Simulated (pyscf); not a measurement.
## OH addition at the carbonyl oxygen with a 1,2-hydrogen shift: H₃C–CH=O + OH• -> •H₂C–CH₂–O–OH

Gas phase, doublet surface, charge 0. Bonds broken: C1–H7. Bonds formed: C2–H7, O3–O4. PySCF, gas phase, ωB97X-D3(BJ)/def2-SVP geometries.

Transition state (Å):

```xyz
9

C     -0.1429     1.1018     0.3595
C     -0.5497     0.3814    -0.8433
O     -1.5492    -0.4489    -0.8244
O     -2.9648     0.6196    -0.4844
H     -0.5294     0.7595     1.3230
H      0.6887     1.8097     0.3132
H      0.3923    -0.1855    -0.4052
H     -0.2498     0.8467    -1.8040
H     -3.5738    -0.0447    -0.8442
```

One imaginary mode, 1622i cm⁻¹; descent along it reached the two sides named, in the forms told below.

```tsv
bond	change	reactant side (Å)	saddle	product side
C1–H7	breaks	1.103	1.590	2.156
C2–H7	forms	2.134	1.183	1.109
O3–O4	forms	2.9	1.806	1.424
```

Electronic energies relative to the separated reactants (kcal/mol):

| level | barrier | reaction energy |
|---|---|---|
| ωB97X-D3(BJ)/def2-TZVP | 76.2 | +40.2 |
| PBE/def2-TZVP | 54.6 | +34.3 |
| r²SCAN/def2-TZVP | 61.0 | +36.3 |
| B3LYP-D3(BJ)/def2-TZVP | 67.9 | +40.8 |
| PBE0-D3(BJ)/def2-TZVP | 68.5 | +37.4 |
| M06-2X/def2-TZVP | 77.0 | +38.6 |
| ωB97M-D3(BJ)/def2-TZVP | 75.6 | +41.4 |
| HF/def2-TZVP | 93.0 | +61.6 |

With ωB97M-D3(BJ)/def2-TZVP energies and thermal terms (ideal gas, 1 atm, RRHO with modes under 100 cm⁻¹ raised to 100, one conformer, R ln 2 for mirror-image forms counted for the product but not for the saddle), in kcal/mol:

| T (K) | ΔH‡ | ΔG‡ | ΔH | ΔG |
|---|---|---|---|---|
| 298 | 74.3 | 83.4 | +43.3 | +52.4 |
| 600 | 74.7 | 92.4 | +43.7 | +61.5 |
| 900 | 75.3 | 101.1 | +44.5 | +70.2 |
| 1200 | 75.8 | 109.7 | +45.3 | +78.7 |

On the reactant side the descent ends in a complex, 7.0 kcal/mol under the separated species and 83.2 kcal/mol under the saddle at ωB97X-D3(BJ)/def2-TZVP. Abstraction by the radical was not located in this set and often lies lower. •H₂C–CH₂–O–OH lies 65.2 kcal/mol over its isomer H₃C–CH(O•)–OH, and others may lie lower still (electronic energy, ωB97M-D3(BJ)). One saddle was located; it need not be the lowest between these sides. An unrestricted DFT solution here is markedly spin-contaminated. Left out: orbital degeneracy and the spin-orbit lowering of OH.
